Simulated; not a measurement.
**B3LYP/6-31G(d) (Cartesian functions) run of C5H12O (3-pentanol)**

What is the vertical singlet–triplet gap of C5H12O (3-pentanol) at B3LYP/6-31G* (Cartesian functions)? 

Program for the calculation: unnamed code.

43 further runs of the same task are left out: 43 set aside as unsound or not needed. Runs told in other sessions of the task aren't counted.

**1. The molecule**

C5H12O has 18 atoms, charge 0, and is taken as a singlet. As SMILES, `CCC(O)CC`. The shape is that of a PBE0-D4/def2-TZVP optimisation. This is one conformer, not always the lowest.

Some bond lengths: C1–C2 1.518 Å, C2–C3 1.521 Å, C3–O4 1.420 Å, C3–C5 1.521 Å, C5–C6 1.518 Å, C1–H7 1.091 Å, C1–H8 1.094 Å, C1–H9 1.092 Å, C2–H10 1.099 Å, C2–H11 1.095 Å, C3–H12 1.097 Å, O4–H13 0.962 Å, C5–H14 1.095 Å, C5–H15 1.099 Å, C6–H16 1.094 Å, C6–H17 1.091 Å. Some angles: C1–C2–C3 113.4°, C2–C3–O4 111.4°, C2–C3–C5 112.2°, O4–C3–C5 111.4°, C3–C5–C6 113.4°, C1–C2–H10 110.1°, C1–C2–H11 110.1°, C3–C2–H10 108.4°, C3–C2–H11 108.6°, C2–C1–H7 110.9°.

**2. The energy at B3LYP/6-31G(d) (Cartesian functions)**

The input, in.yaml:

```yaml
crystal:
  periodic: [false, false, false]
  atoms:
    - {symbol: C, position_ang: [-1.248890, 2.220420, 0.171770]}
    - {symbol: C, position_ang: [-0.896230, 0.831010, 0.670570]}
    - {symbol: C, position_ang: [0.052150, 0.081390, -0.252810]}
    - {symbol: O, position_ang: [1.267810, 0.792200, -0.433460]}
    - {symbol: C, position_ang: [0.307300, -1.342000, 0.219210]}
    - {symbol: C, position_ang: [1.169840, -2.147090, -0.735510]}
    - {symbol: H, position_ang: [-0.349600, 2.820400, 0.022470]}
    - {symbol: H, position_ang: [-1.772970, 2.169380, -0.786670]}
    - {symbol: H, position_ang: [-1.896770, 2.744200, 0.877920]}
    - {symbol: H, position_ang: [-0.433970, 0.892690, 1.665330]}
    - {symbol: H, position_ang: [-1.805630, 0.233590, 0.796870]}
    - {symbol: H, position_ang: [-0.388620, 0.045860, -1.257010]}
    - {symbol: H, position_ang: [1.700810, 0.853870, 0.423850]}
    - {symbol: H, position_ang: [-0.657490, -1.839360, 0.366490]}
    - {symbol: H, position_ang: [0.779800, -1.298490, 1.210110]}
    - {symbol: H, position_ang: [0.678420, -2.257830, -1.706140]}
    - {symbol: H, position_ang: [2.127200, -1.652050, -0.906990]}
    - {symbol: H, position_ang: [1.366830, -3.148200, -0.346000]}
basis:
  gaussian: {orbitals: "6-31G*"}
hamiltonian: {xc: {name: B3LYP}}
accuracy: high
output: {orbitals: {seedname: orbitals}}
```

The run is started by

```
dft run in.yaml --threads 1 --pin off --max-ram 3480MiB --events-out events.jsonl --progress --plain --runs-dir runs
```

Log:

```text
Warning: RAYON_NUM_THREADS=1 ignored (pool sized by the plan → 1); use --threads N
Functional definition: B3LYP
  name "B3LYP"
  parameter a0 = 0.2
  parameter ax = 0.72
  parameter ac = 0.81
  exchange = (1 - a0 - ax)*slater_x + ax*b88_x + a0*exact_x
  correlation = (1 - ac)*vwn_rpa_c + ac*lyp_c
2854 factors; integrals over basis functions are off by at most 4.1e-9 eV
mean field evaluation 1: about -7417.2260 eV, gradient 6.9e1 eV
mean field evaluation 2: about -7412.6298 eV, gradient 8.3e1 eV
mean field evaluation 4: about -7427.8978 eV, gradient 3.5e0 eV
mean field evaluation 8: about -7428.1796 eV, gradient 2.2e-1 eV
mean field evaluation 16: about -7428.1798 eV, gradient 4.0e-5 eV
mean field -7428.17975899 eV, -272.9805711418 hartree, gradient 2.5e-8 eV, S^2 0.000000; 0 other end points of the search recorded, 0 dependent functions left out
reference -7428.17980097 eV, -272.9805726846 hartree; 25, 25 occupied and 89, 89 virtual orbitals, 2854 factors
Total energy: -7428.17980097 eV, -272.9805726846 hartree
```

Run time: 15 s. Hardware: 1 thread of AMD EPYC 7R43 (Zen 3), shared host; peak memory 0.51 GiB.

**3. The triplet at the same level**

The input, run.yaml:

```yaml
crystal:
  periodic: [false, false, false]
  atoms:
    - {symbol: C, position_ang: [-1.248890, 2.220420, 0.171770]}
    - {symbol: C, position_ang: [-0.896230, 0.831010, 0.670570]}
    - {symbol: C, position_ang: [0.052150, 0.081390, -0.252810]}
    - {symbol: O, position_ang: [1.267810, 0.792200, -0.433460]}
    - {symbol: C, position_ang: [0.307300, -1.342000, 0.219210]}
    - {symbol: C, position_ang: [1.169840, -2.147090, -0.735510]}
    - {symbol: H, position_ang: [-0.349600, 2.820400, 0.022470]}
    - {symbol: H, position_ang: [-1.772970, 2.169380, -0.786670]}
    - {symbol: H, position_ang: [-1.896770, 2.744200, 0.877920]}
    - {symbol: H, position_ang: [-0.433970, 0.892690, 1.665330]}
    - {symbol: H, position_ang: [-1.805630, 0.233590, 0.796870]}
    - {symbol: H, position_ang: [-0.388620, 0.045860, -1.257010]}
    - {symbol: H, position_ang: [1.700810, 0.853870, 0.423850]}
    - {symbol: H, position_ang: [-0.657490, -1.839360, 0.366490]}
    - {symbol: H, position_ang: [0.779800, -1.298490, 1.210110]}
    - {symbol: H, position_ang: [0.678420, -2.257830, -1.706140]}
    - {symbol: H, position_ang: [2.127200, -1.652050, -0.906990]}
    - {symbol: H, position_ang: [1.366830, -3.148200, -0.346000]}
basis:
  gaussian: {orbitals: "6-31G*"}
magnetization: {spin_polarized: true, initial_magnetization: 2}
hamiltonian: {xc: {name: B3LYP}}
accuracy: high
output: {orbitals: {seedname: orbitals}}
```

The run is started by

```
dft run run.yaml --threads 1 --pin off --max-ram 3480MiB --events-out events.jsonl --progress --plain --runs-dir runs
```

Log, cut to the lines that bear on the results:

```text
Warning: RAYON_NUM_THREADS=1 ignored (pool sized by the plan → 1); use --threads N
[... 7 set-up lines as earlier in the session ...]
2856 factors; integrals over basis functions are off by at most 4.1e-9 eV
mean field evaluation 1: about -7410.7924 eV, gradient 4.3e1 eV
mean field evaluation 2: about -7403.2988 eV, gradient 5.6e1 eV
mean field evaluation 4: about -7420.2400 eV, gradient 2.3e0 eV
mean field evaluation 8: about -7420.6403 eV, gradient 3.4e-1 eV
mean field evaluation 16: about -7420.6421 eV, gradient 1.3e-3 eV
mean field -7420.64213047 eV, -272.7035684028 hartree, gradient 9.0e-8 eV, S^2 2.003893; 0 other end points of the search recorded, 0 dependent functions left out
reference -7420.64217557 eV, -272.7035700604 hartree; 26, 24 occupied and 88, 90 virtual orbitals, 2856 factors
Total energy: -7420.64217557 eV, -272.7035700604 hartree
```

It took 30 s on 1 thread of AMD EPYC 7R43 (Zen 3), shared host; peak memory 0.71 GiB.

**4. Outcome**

At B3LYP/6-31G* (Cartesian functions):

| quantity | value |
| --- | --- |
| singlet: total energy | -272.98057 Eh |
| singlet: HOMO energy | -7.10 eV |
| singlet: LUMO energy | 1.97 eV |
| singlet: HOMO–LUMO gap | 9.07 eV |
| triplet: total energy | -272.70357 Eh |
| triplet: HOMO energy (highest over α and β) | -0.03 eV |
| triplet: ⟨S²⟩ | 2.004 |
| vertical energy of the triplet above the singlet | 7.538 eV |

What this shows: At this shape the triplet lies 7.54 eV (174 kcal/mol) above the singlet.
